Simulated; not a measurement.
The input, for the program:

```yaml
crystal:
  periodic: [false, false, false]
  atoms:
    - {symbol: Ge, position_ang: [0.000000, 0.000000, 1.693800]}
    - {symbol: N, position_ang: [0.000000, 0.000000, -0.024900]}
    - {symbol: Si, position_ang: [0.000000, 0.000000, -1.668900]}
basis:
  gaussian: {orbitals: STO-3G}
magnetization: {spin_polarized: false, initial_magnetization: 3}
correlation: {method: fci, electrons: outside_noble_gas}
scf: {lower_state_search: light}
```

```sh
$ dft run in.yaml --threads 1 --pin off --events-out ev --progress --plain --max-ram 2393MiB
```

The program prints:

```
464 factors; integrals over basis functions are off by at most 3.5e-8 eV
mean field evaluation 1: about -65056.4062 eV, gradient 2.2e1 eV
mean field evaluation 2: about -65056.4516 eV, gradient 2.2e1 eV
mean field evaluation 4: about -65058.9874 eV, gradient 4.1e0 eV
mean field evaluation 8: about -65060.1809 eV, gradient 9.5e-1 eV
mean field evaluation 16: about -65060.2118 eV, gradient 7.4e-7 eV
mean field evaluation 32: about -65059.5180 eV, gradient 4.2e0 eV
mean field evaluation 64: about -65060.2315 eV, gradient 4.5e-2 eV
mean field evaluation 96: about -65060.2312 eV, gradient 3.7e-2 eV
mean field evaluation 128: about -65060.2394 eV, gradient 1.0e-3 eV
mean field evaluation 160: about -65059.9634 eV, gradient 2.7e-6 eV
mean field evaluation 192: about -65060.2316 eV, gradient 1.4e-6 eV
mean field -65060.23155611 eV, -2390.9194102780 hartree, gradient 1.4e-6 eV, S^2 3.750000; 18 other end points of the search recorded, 0 dependent functions left out
mean field evaluation 224: about -65060.2118 eV, gradient 5.7e-6 eV
determinant -65060.21182298 eV, -2390.9186850989 hartree, with singles and doubles -65064.68222508 eV, -2391.0829693462 hartree
determinant -65060.15533616 eV, -2390.9166092466 hartree, with singles and doubles -65063.22030982 eV, -2391.0292449512 hartree
determinant -65059.46826704 eV, -2390.8913599222 hartree, with singles and doubles -65064.36820488 eV, -2391.0714293167 hartree
determinant -65060.21182298 eV, -2390.9186850989 hartree, with singles and doubles -65064.71773600 eV, -2391.0842743484 hartree
determinant -65059.46826704 eV, -2390.8913599222 hartree, with singles and doubles -65064.46315142 eV, -2391.0749185375 hartree
unrestricted determinant -65060.87541181 eV, -2390.9430715386 hartree, S^2 4.2650
20 core orbitals not correlated, not the lowest: weight in the atoms' cores, before any rotation towards them, 0.523 or more for the frozen orbitals, at most 0.420 for the correlated occupied ones
reference -65060.21182298 eV, -2390.9186850989 hartree; 8, 5 occupied and 4, 7 virtual orbitals, 464 factors
state -65065.18631577 eV, -2391.1014943372 hartree
Total energy: -65065.18631577 eV, -2391.1014943372 hartree
```

Natural occupations: 1.9875 1.9658 1.8967 1.8967 1.8848 1.0814 0.9596 0.9596 0.1555 0.1555 0.0316 0.0251.

Ran on 1 thread of Arm Neoverse V1, shared host: 8 s wall, 0.09 GiB peak host memory.
